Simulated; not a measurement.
**Structure relaxation of P₂S₃**

Level of theory: DFT PBE, scalar-relativistic, plane waves, PAW. Cutoff 420 eV, Γ-centred k mesh, Gaussian smearing, no spin polarisation in the final step.

The start puts P₂S₃ on the sites of a reported Ni3S2 cell (R32, No. 155), with P in place of S, S in place of Ni, at a guessed volume.

```yaml
crystal:
  lattice:
    - [3.52184, 2.03334, 2.91640]
    - [-3.52184, 2.03334, 2.91640]
    - [0.00000, -4.06668, 2.91640]
  atoms:
    - { symbol: P, position: [0.25210, 0.25210, 0.25210] }
    - { symbol: P, position: [0.74790, 0.74790, 0.74790] }
    - { symbol: S, position: [0.50000, 0.24490, 0.75510] }
    - { symbol: S, position: [0.75510, 0.50000, 0.24490] }
    - { symbol: S, position: [0.24490, 0.75510, 0.50000] }
```

Steps on the 3×3×3 mesh (5 atoms). 12 of 13 steps are shown, and the free energy counts from the last. Trial steps that were taken back and renewals of the plane-wave basis can be among the rows.

```tsv
step	ΔF (meV/atom)	V (Å³/atom)	P (GPa)	largest force component (eV/Å)
1	891.9	25.06	-9.55	1.584
2	630.6	22.69	-6.27	1.680
3	458.4	21.33	-1.72	1.862
4	320.2	20.86	4.22	1.538
5	224.3	21.37	9.30	0.534
6	140.0	23.35	7.91	1.149
8	37.2	27.43	0.98	0.327
9	17.0	30.24	0.26	0.159
10	8.5	33.08	0.13	0.013
11	7.0	34.92	0.18	0.160
12	5.7	34.39	0.00	0.011
13	0.0	34.39	0.24	0.007
```

A final relaxation ran on a 6×6×6 mesh. The relaxed crystal, R32 (No. 155):

```cif
data_structure
_symmetry_space_group_name_H-M 'R32:H'
_symmetry_Int_Tables_number 155
_cell_length_a 8.1795
_cell_length_b 8.1795
_cell_length_c 9.2874
_cell_angle_alpha 90.000
_cell_angle_beta 90.000
_cell_angle_gamma 120.000
_cell_volume 538.12
loop_
_atom_site_label
_atom_site_type_symbol
_atom_site_symmetry_multiplicity
_atom_site_Wyckoff_symbol
_atom_site_fract_x
_atom_site_fract_y
_atom_site_fract_z
_atom_site_occupancy
P1 P 6 c 0.00000 0.00000 0.36594 1
S1 S 9 e 0.00000 0.77903 0.50000 1
```

```yaml
Volume_per_atom: 35.9 Å³
Density: 1.5 g/cm³
Energy_over_the_elements: 0.067 eV/atom
Gap_on_the_6×6×6_mesh: 2.15 eV
```

Formation energies are uncorrected and refer to the elements' standard structures at the same level.

The final run used a 6×6×6 mesh on its 5-atom cell and 0.02 eV smearing. No dispersion correction is applied, so the spacing between layers, chains or molecules is poorly fixed, and with it the volume and density.

A structure relaxed within its symmetry needn't be a true minimum.

Time and hardware: 5 timed runs behind this (inputs of 4 to 32 atoms) took 5.6 s to 2.4 min of wall time each (median 25 s), on 1 to 10 threads of Intel Xeon Platinum 8259CL (Skylake/Cascade Lake), where recorded. For example: PBE single point, 12 s on one thread; PBE cell relaxation (2 runs), 49 s to 2.4 min each on one thread. Launch command of the longest: `dft run input.yaml --threads 1 --pin off --max-ram 2560MiB --backend cpu --events-out ev --progress --plain --runs-dir out`. This isn't a like-for-like benchmark. Some hosts were shared, so the times are rough. The program was a development build.
